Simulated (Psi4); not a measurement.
# C3H2O (propiolaldehyde): B3LYP/6-31G(d) (spherical functions)

What is the energy change on altering one bond length of C3H2O (propiolaldehyde) at B3LYP/6-31G* (spherical functions)? 

The calculation is run with Psi4 1.11.

2 further runs of the same task are left out: 1 that didn't finish, 1 set aside as unsound or not needed.

## (1) The molecule

C3H2O: 6 atoms, total charge 0, spin state singlet. SMILES: `C#CC=O`. The coordinates come from a PBE0-D4/def2-TZVP relaxation.

Bond lengths: C1–C2 1.202 Å, C2–C3 1.444 Å, C3–O4 1.202 Å, C1–H5 1.066 Å, C3–H6 1.106 Å. Angles: C1–C2–C3 177.4°, C2–C3–O4 123.9°, C2–C1–H5 178.9°, C2–C3–H6 114.4°, O4–C3–H6 121.7°.

## (2) A single-point energy at B3LYP/6-31G(d) (spherical functions)

Contents of job.json:

```json
{
  "schema_name": "qcschema_input",
  "schema_version": 1,
  "molecule": {
    "schema_name": "qcschema_molecule",
    "schema_version": 2,
    "symbols": ["C", "C", "C", "O", "H", "H"],
    "geometry": [-0.68426983, 2.01879442, -1.94981942, -0.18179165, 0.38852769, -0.45088865, 0.51551729, -1.5021433, 1.38781487, -0.60301161, -3.45800984, 1.68072242, -1.15896903, 3.44383689, -3.29095805, 2.1920823, -1.01232628, 2.53601246],
    "molecular_charge": 0,
    "molecular_multiplicity": 1,
    "fix_symmetry": "c1"
  },
  "driver": "energy",
  "model": {
    "method": "b3lyp",
    "basis": "6-31G*"
  },
  "keywords": {
    "puream": true,
    "e_convergence": 1e-09,
    "d_convergence": 1e-08,
    "scf_type": "pk",
    "dft_radial_points": 99,
    "dft_spherical_points": 590,
    "scf_properties": ["MAYER_INDICES", "QUADRUPOLE", "LOWDIN_CHARGES"]
  }
}
```

Command:

```bash
$ psi4 --qcschema job.json -n 1 --memory 1600MB
```

stdout (excerpt; [...] marks lines left out):

```text
[...]
  Running in c1 symmetry.
[...]
  Nuclear repulsion =   89.271270731418667
[...]
  Multiplicity = 1
[...]
  Nalpha       = 14
  Nbeta        = 14
[...]
    Number of basis functions: 60
[...]
   @RKS iter   1:  -190.45519056578013   -4.20038e-01   1.01985e-02 DIIS/ADIIS
[...]
   @RKS iter  12:  -190.64103009510336   -5.68434e-13   1.62535e-09 DIIS
[...]
    Orbital Energies [Eh]
    ---------------------
    Doubly Occupied:
       1A    -19.161654     2A    -10.298822     3A    -10.216925
       4A    -10.207669     5A     -1.066914     6A     -0.787436
       7A     -0.676338     8A     -0.557430     9A     -0.517600
      10A     -0.456486    11A     -0.417731    12A     -0.307361
      13A     -0.306214    14A     -0.277486
[...]
  @RKS Final Energy:  -190.64103009510336
   => Energetics <=
    Nuclear Repulsion Energy =             89.2712707314186673
    One-Electron Energy =                -434.4593512999114182
    Two-Electron Energy =                 175.2011504070155183
    DFT Exchange-Correlation Energy =     -20.6540999336261173
    Empirical Dispersion Energy =           0.0000000000000000
    VV10 Nonlocal Energy =                  0.0000000000000000
    Total Energy =                       -190.6410300951033605
[...]
 Multipole Moments:
 ------------------------------------------------------------------------------------
     Multipole            Electronic (a.u.)      Nuclear  (a.u.)        Total (a.u.)
 ------------------------------------------------------------------------------------
 L = 1.  Multiply by 2.5417464519 to convert [e a0] to [Debye]
 Dipole X            :         -0.4060300            0.7469126            0.3408826
 Dipole Y            :         -0.9704006            1.9709284            1.0005278
 Dipole Z            :          0.2754057           -0.6274852           -0.3520795
 Magnitude           :                                                    1.1140991
 L = 2.  Multiply by 1.3450342976 to convert [e a0^2] to [Debye ang]
 Quadrupole XX       :        -28.6059729           12.4387411          -16.1672318
 Quadrupole XY       :          5.5917568           -7.0029269           -1.4111701
[...]
```

The result, in JSON:

```text
{
 "driver": "energy",
 "model": {
  "method": "b3lyp",
  "basis": "6-31G*"
 },
 "success": true,
 "return_result": -190.64103009510336,
 "properties": {
  "calcinfo_nbasis": 60,
  "calcinfo_nmo": 60,
  "calcinfo_nalpha": 14,
  "calcinfo_nbeta": 14,
  "calcinfo_natom": 6,
  "nuclear_repulsion_energy": 89.27127073141867,
  "return_energy": -190.64103009510336,
  "scf_one_electron_energy": -434.4593512999114,
  "scf_two_electron_energy": 175.20115040701552,
  "scf_xc_energy": -20.654099933626117,
  "scf_dipole_moment": [0.3408825692587206, 1.000527801099627, -0.3520794590924039],
  "scf_total_energy": -190.64103009510336,
  "scf_iterations": 12
 }
}
```

It took 5.4 s on 1 thread of AMD EPYC 9R45 (Zen 5), shared host; peak memory 0.75 GiB.

## (3) The distorted shape: energy and gradient at B3LYP/6-31G(d) (spherical functions)

Contents of run.py:

```python
import psi4

psi4.set_memory('1600 MB')
psi4.set_num_threads(1)
psi4.set_output_file('output.dat', False)

m = psi4.geometry("""
0 1
C      0.348168     2.310279    -1.217797
C      0.614068     1.447579    -0.424597
C      0.983068     0.447079     0.548403
O     -0.319100    -1.829900     0.889400
H      0.096968     3.064379    -1.927497
H      1.870268     0.706279     1.156003
units angstrom
symmetry c1
no_reorient
no_com
""")

psi4.set_options({
    'reference': 'rks',
    'puream': True,
    'e_convergence': 1e-09,
    'd_convergence': 1e-08,
    'scf_type': 'pk',
    'dft_radial_points': 99,
    'dft_spherical_points': 590,
})

E, wfn = psi4.gradient('b3lyp/6-31G*', molecule=m, return_wfn=True)
psi4.oeprop(wfn, 'MAYER_INDICES', 'MULLIKEN_CHARGES', 'DIPOLE', title='B3LYP')
print('gradient / Eh bohr^-1')
print(E.np.round(6))
print(f'energy = {wfn.energy():.10f} Eh')
for k, v in sorted(psi4.core.scalar_variables().items()):
    print(f'{k:45s} {v:18.10f}')
```

Command:

```bash
$ python run.py
```

output.dat (excerpt; [...] marks lines left out):

```text
[...]
  Running in c1 symmetry.
[...]
  Nuclear repulsion =   70.914948251721398
[...]
  Multiplicity = 1
[...]
  Nalpha       = 14
  Nbeta        = 14
[...]
    Number of basis functions: 60
[...]
   @RKS iter   1:  -189.62328677335989   -3.62830e-01   1.77076e-02 DIIS/ADIIS
[...]
   @RKS iter  21:  -190.30638461773634   -1.81899e-11   9.46588e-09 DIIS
[...]
  @RKS Final Energy:  -190.30638461773634
   => Energetics <=
    Nuclear Repulsion Energy =             70.9149482517213983
    One-Electron Energy =                -397.8323289926882467
    Two-Electron Energy =                 157.0335052344715052
    DFT Exchange-Correlation Energy =     -20.4225091112409842
    Empirical Dispersion Energy =           0.0000000000000000
    VV10 Nonlocal Energy =                  0.0000000000000000
    Total Energy =                       -190.3063846177363416
[...]
  -Total Gradient:
     Atom            X                  Y                   Z
    ------   -----------------  -----------------  -----------------
       1        0.013061077156    -0.032169485740     0.032326056702
       2       -0.032646198856     0.075254416591    -0.077461919173
       3        0.033407957963    -0.009166616360     0.035176605584
       4       -0.021023389403    -0.036873152549     0.005577990858
       5        0.001352336361    -0.000733190874     0.001661862486
       6        0.005848092578     0.003690995028     0.002717366865
[...]
 Multipole Moments:
 ------------------------------------------------------------------------------------
     Multipole            Electronic (a.u.)      Nuclear  (a.u.)        Total (a.u.)
 ------------------------------------------------------------------------------------
 L = 1.  Multiply by 2.5417464519 to convert [e a0] to [Debye]
 Dipole X            :        -20.2046248           20.9499952            0.7453703
 Dipole Y            :        -24.9323341           27.1385081            2.2061740
 Dipole Z            :         -0.3656724           -0.4161933           -0.7818657
 Magnitude           :                                                    2.4564394
[...]
```

The script printed:

```text
gradient / Eh bohr^-1
[[ 0.013061 -0.032169  0.032326]
 [-0.032646  0.075254 -0.077462]
 [ 0.033408 -0.009167  0.035177]
 [-0.021023 -0.036873  0.005578]
 [ 0.001352 -0.000733  0.001662]
 [ 0.005848  0.003691  0.002717]]
energy = -190.3063846177 Eh
CURRENT ENERGY                                   -190.3063846177
CURRENT REFERENCE ENERGY                         -190.3063846177
DD SOLVATION ENERGY                                 0.0000000000
DFT FUNCTIONAL TOTAL ENERGY                      -190.3063846177
DFT TOTAL ENERGY                                 -190.3063846177
DFT VV10 ENERGY                                     0.0000000000
DFT XC ENERGY                                     -20.4225091112
GRID ELECTRONS ALPHA                               13.9999997789
GRID ELECTRONS BETA                                13.9999997789
GRID ELECTRONS TOTAL                               27.9999995578
NUCLEAR REPULSION ENERGY                           70.9149482517
ONE-ELECTRON ENERGY                              -397.8323289927
PCM POLARIZATION ENERGY                             0.0000000000
PE ENERGY                                           0.0000000000
SCF ITERATION ENERGY                             -190.3063846177
SCF ITERATIONS                                     21.0000000000
SCF TOTAL ENERGY                                 -190.3063846177
TWO-ELECTRON ENERGY                               157.0335052345
XC GRID RADIAL POINTS                              99.0000000000
XC GRID SPHERICAL POINTS                          590.0000000000
XC GRID TOTAL POINTS                           332211.0000000000
```

It took 8.4 s on 1 thread of AMD EPYC 9R45 (Zen 5), shared host; peak memory 0.7 GiB.

## (4) Summary of results

At B3LYP/6-31G* (spherical functions):

```
                                                         quantity          value
                                        first shape: total energy  -190.64103 Eh
                                       first shape: dipole moment         2.83 D
                                         first shape: HOMO energy       -7.55 eV
                                         first shape: LUMO energy       -1.95 eV
                                       first shape: HOMO–LUMO gap        5.60 eV
                                    distorted shape: total energy  -190.30638 Eh
                                   distorted shape: dipole moment         6.24 D
                                     distorted shape: HOMO energy       -6.42 eV
                                     distorted shape: LUMO energy       -4.66 eV
                                   distorted shape: HOMO–LUMO gap        1.76 eV
                        distorted shape: largest force on an atom     5.802 eV/Å
energy change with the C3–O4 bond stretched from 1.202 to 2.645 Å       9.106 eV
```

**Reading.** One bond (distorted shape) is far stretched, which a spin-restricted single reference describes badly; a broken-symmetry solution may lie lower. With the C3–O4 bond stretched from 1.202 to 2.645 Å the energy rises by 9.11 eV (210 kcal/mol). The first shape isn't relaxed at this level, so the change isn't measured from a minimum. A restricted reference can't describe the breaking bond well at this length.
